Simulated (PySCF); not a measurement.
# One shape, several levels: C2HO (ethynyloxy radical)

Aim: a comparison of 6 runs (UHF/STO-3G, UHF/3-21G, UB3LYP/6-31G*, U-wB97M-V/cc-pVTZ, UB2PLYP/cc-pVTZ, USCS-MP2/cc-pVTZ) of C2HO (ethynyloxy radical). The job is set up through a Python script.

The results are computed with PySCF 2.14.0.

1 further run of the same task is left out (set aside as unsound or not needed).

## 1. Starting point

The species is C2HO (4 atoms), meant as a doublet with charge 0. SMILES: `C#C[O]`. One bond was lengthened or shortened from a relaxed shape.

Bond lengths: C1–C2 1.288 Å, C2–O3 1.517 Å, C1–H4 1.072 Å. Angles: C1–C2–O3 170.9°, C2–C1–H4 137.7°.

## 2. A single-point energy at UHF/STO-3G (run 1)

calc.py

```python
from pyscf import gto, scf

system = gto.M(
    atom='''
C       -0.780455       0.430375      -0.590124
C        0.124345      -0.183625       0.090076
O        1.068800      -1.106500       0.836800
H       -1.011055       1.438475      -0.873924
''',
    max_memory=1860,
    verbose=3,
    charge=0,
    spin=1,
    basis='sto-3g',
)

mf = scf.UHF(system)
mf.conv_tol = 1e-10
mf.kernel()
if not mf.converged:
    mf = mf.newton().run(mf.mo_coeff, mf.mo_occ)

e_final = mf.e_tot
print('E = %.10f Eh' % e_final)
```

The run is started by

```
$ OMP_NUM_THREADS=1 python calc.py
```

What it wrote:

```text
converged SCF energy = -149.045151615613  <S^2> = 0.97698772  2S+1 = 2.2153896
E = -149.0451516156 Eh
```

It took 0.56 s on 1 thread of Arm Neoverse V2, shared host; peak memory 0.1 GiB.

## 3. A single-point energy at UHF/3-21G (run 2)

calc.py

```python
from pyscf import gto, scf

system = gto.Mole()
system.atom = '''
C     -0.780455     0.430375    -0.590124
C      0.124345    -0.183625     0.090076
O      1.068800    -1.106500     0.836800
H     -1.011055     1.438475    -0.873924
'''
system.charge = 0
system.basis = '3-21g'
system.spin = 1
system.max_memory = 1860
system.verbose = 3
system.build()

hf = scf.UHF(system)
hf.conv_tol = 1e-10
hf.kernel()
if not hf.converged:
    hf = hf.newton().run(hf.mo_coeff, hf.mo_occ)

etot = hf.e_tot
print('E = %.10f Eh' % etot)
```

The run is started by

```
$ OMP_NUM_THREADS=1 python calc.py
```

What it wrote:

```text
SCF not converged.
SCF energy = -150.164236052661 after 50 cycles  <S^2> = 0.93589333  2S+1 = 2.1779746
converged SCF energy = -150.181000347697  <S^2> = 1.4791233  2S+1 = 2.6299226
E = -150.1810003477 Eh
```

Run time: 0.82 s. Hardware: 1 thread of Arm Neoverse V2, shared host; peak memory 0.12 GiB.

Run 3 isn't shown in full; the table further down has it.

## 4. The energy at U-wB97M-V/cc-pVTZ (run 4)

run.py

```python
from pyscf import gto, dft

mol = gto.Mole()
mol.atom = 'C -0.780455 0.430375 -0.590124; C 0.124345 -0.183625 0.090076; O 1.068800 -1.106500 0.836800; H -1.011055 1.438475 -0.873924'
mol.basis = 'cc-pvtz'
mol.charge = 0
mol.max_memory = 1860
mol.spin = 1
mol.verbose = 3
mol.build()

mf = dft.UKS(mol, xc='wb97m-v')
mf.nlcgrids.level = 1
mf.grids.level = 5
mf.conv_tol = 1e-10
mf.kernel()
if not mf.converged:
    mf = mf.newton().run(mf.mo_coeff, mf.mo_occ)

energy = mf.e_tot
print(f'total energy: {energy:.8f} hartree')
```

The run is started by

```
$ OMP_NUM_THREADS=1 python run.py
```

What it wrote:

```text
WARN: HOMO -0.266039253712783 >= LUMO -0.266039253712789

converged SCF energy = -151.83693506294  <S^2> = 0.78403755  2S+1 = 2.0337527
total energy: -151.83693506 hartree
```

Wall time 1.8 min (1 thread of Arm Neoverse V2, shared host); peak memory 0.59 GiB.

Run 5 isn't shown in full; the table further down has it.

## 5. The energy at USCS-MP2/cc-pVTZ (run 6)

job.py

```python
from pyscf import gto, scf, mp

molecule = gto.Mole()
molecule.atom = '''
C     -1.474846     0.813291    -1.115173
C      0.234978    -0.347001     0.170219
O      2.019739    -2.090982     1.581323
H     -1.910617     2.718324    -1.651477
'''
molecule.verbose = 3
molecule.spin = 1
molecule.unit = 'bohr'
molecule.max_memory = 1860
molecule.basis = 'cc-pvtz'
molecule.build()

mf = scf.UHF(molecule)
mf.conv_tol = 1e-10
mf.kernel()
if not mf.converged:
    mf = mf.newton().run(mf.mo_coeff, mf.mo_occ)

pt = mp.MP2(mf, frozen=3).run()
e_final = mf.e_tot + 1.2 * pt.e_corr_os + pt.e_corr_ss / 3
print(f'total energy: {e_final:.8f} hartree')
```

The run is started by

```
$ OMP_NUM_THREADS=1 python job.py
```

What it wrote:

```text
SCF not converged.
SCF energy = -150.996969046012 after 50 cycles  <S^2> = 0.76232866  2S+1 = 2.0122909
converged SCF energy = -151.05153943524  <S^2> = 1.3892044  2S+1 = 2.5606283
E(UMP2) = -151.507099426237  E_corr = -0.455559990996503
E(SCS-UMP2) = -151.495763150556  E_corr = -0.44422371531582
total energy: -151.49576315 hartree
```

Wall time 15 s (1 thread of Arm Neoverse V2, shared host); peak memory 0.27 GiB.

## 6. Overview of the runs

```csv
run,level,integration grid,nlc grid,energy (Eh),dipole moment (D) of the reference,HOMO energy (eV),LUMO energy (eV),wall time
1,UHF/STO-3G,–,–,-149.045152,0.74,-8.53,6.40,0.56 s
2,UHF/3-21G,–,–,-150.181000,1.68,-11.04,2.33,0.82 s
3,UB3LYP/6-31G* (spherical functions),5,–,-151.835161,2.29,-7.67,-5.01,9.3 s
4,U-wB97M-V/cc-pVTZ,5,1,-151.836935,2.23,-10.47,-2.88,1.8 min
5,UB2PLYP/cc-pVTZ,5,–,-151.777574,1.91,-9.36,-2.87,36 s
6,USCS-MP2/cc-pVTZ,–,–,-151.495763,1.60,-11.22,1.44,15 s
```

## 7. Outcome

```
                                                         quantity          value
                                              run 6: total energy  -151.49576 Eh
                      run 6: dipole moment (Hartree–Fock density)         1.60 D
run 6: HOMO energy (Hartree–Fock orbitals) (highest over α and β)      -11.22 eV
 run 6: LUMO energy (Hartree–Fock orbitals) (lowest over α and β)        1.44 eV
               run 6: correlation energy (3 core orbitals frozen)     -444.2 mEh
                         run 6: ⟨S²⟩ of the reference determinant          1.389
```

**Reading.** Over runs 1, 2, 3, 4, 5 the dipole moment (its size) runs from 0.74 D (UHF/STO-3G) to 2.29 D (UB3LYP/6-31G*). The two ends differ in method and basis. Totals of different functionals can't be ranked against each other. In run 1 the basis is minimal, so the values are rough. Spin contamination of the reference: run 2 ⟨S²⟩ = 1.48, run 6 ⟨S²⟩ = 1.39, run 1 ⟨S²⟩ = 0.98. Where it is this large, the reference is a mixture of spin states, and values that rest on it are in doubt. All runs together took 2.8 min, the longest 1.8 min.
